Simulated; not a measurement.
in.yaml

```yaml
crystal:
  periodic: [false, false, false]
  atoms:
    - {symbol: C, position_ang: [0.000000, -0.101062, 0.000000]}
    - {symbol: H, position_ang: [0.000000, 0.602132, -0.862093]}
    - {symbol: H, position_ang: [0.000000, 0.602132, 0.862093]}
basis:
  gaussian: {orbitals: def2-SVPD}
magnetization: {spin_polarized: false}
correlation: {method: ccsdt_q_b, electrons: all}
scf: {lower_state_search: off}
output: {forces: true}
```

```sh
$ dft run in.yaml --threads 1 --pin off --events-out ev --progress --plain --max-ram 2393MiB
```

Output:

```
these checks for a lower state are left out or cut short: starts, cluster_reference, orbital_swaps, neighbouring_geometries, increment
599 factors; integrals over basis functions are off by at most 2.6e-7 eV
mean field evaluation 1: about -1056.7705 eV, gradient 8.9e0 eV
mean field evaluation 2: about -1056.7700 eV, gradient 8.9e0 eV
mean field evaluation 4: about -1057.0983 eV, gradient 5.2e-1 eV
mean field evaluation 8: about -1057.1011 eV, gradient 3.1e-4 eV
mean field -1057.10107541 eV, -38.8477479925 hartree, gradient 3.2e-7 eV, S^2 0.000000; 0 other end points of the search recorded, 0 dependent functions left out; unrestricted orbitals would lower it
reference -1057.10107541 eV, -38.8477479925 hartree; 4, 4 occupied and 32, 32 virtual orbitals, 599 factors
second order -3.21761361 eV of doubles, -0.00000000 eV of singles
cycle   1  -3.70966655 eV  change   -4.9e-1 eV  update   5.7e-2
cycle   2  -4.01473315 eV  change   -3.1e-1 eV  update   3.0e-2
cycle   3  -4.05157665 eV  change   -3.7e-2 eV  update   1.6e-2
cycle   4  -4.06110484 eV  change   -9.5e-3 eV  update   1.0e-2
cycle   5  -4.07279903 eV  change   -1.2e-2 eV  update   5.8e-3
cycle   6  -4.07668455 eV  change   -3.9e-3 eV  update   3.2e-3
cycle   7  -4.07820302 eV  change   -1.5e-3 eV  update   1.4e-3
cycle   8  -4.07871198 eV  change   -5.1e-4 eV  update   5.1e-4
cycle   9  -4.07839754 eV  change    3.1e-4 eV  update   1.5e-4
cycle  10  -4.07830057 eV  change    9.7e-5 eV  update   4.7e-5
cycle  11  -4.07832938 eV  change   -2.9e-5 eV  update   1.6e-5
cycle  12  -4.07834575 eV  change   -1.6e-5 eV  update   5.9e-6
cycle  13  -4.07835213 eV  change   -6.4e-6 eV  update   1.8e-6
cycle  14  -4.07835178 eV  change    3.5e-7 eV  update   6.6e-7
perturbative correction -0.00460316 eV, -0.0001691632 hartree
the calculation of the forces begins
Total energy: -1061.18403036 eV, -38.9977938192 hartree
Atom 0 at     0.000000    -0.101062     0.000000 Å, force    -0.000000    -0.156119    -0.000000 eV/Å
Atom 1 at     0.000000     0.602132    -0.862093 Å, force     0.000000     0.078059    -0.159479 eV/Å
Atom 2 at     0.000000     0.602132     0.862093 Å, force     0.000000     0.078059     0.159479 eV/Å
Dipole moment:    -0.000000     0.348650    -0.000000 e Å
Checks for a lower state left out: starts, cluster_reference, orbital_swaps, neighbouring_geometries, increment
```

Forces (eV/Å):
```
C    0.000 -0.156  0.000
H    0.000  0.078 -0.159
H    0.000  0.078  0.159
```

Ran on 1 thread of Arm Neoverse V2, shared host: 21 s wall, 0.64 GiB peak host memory.
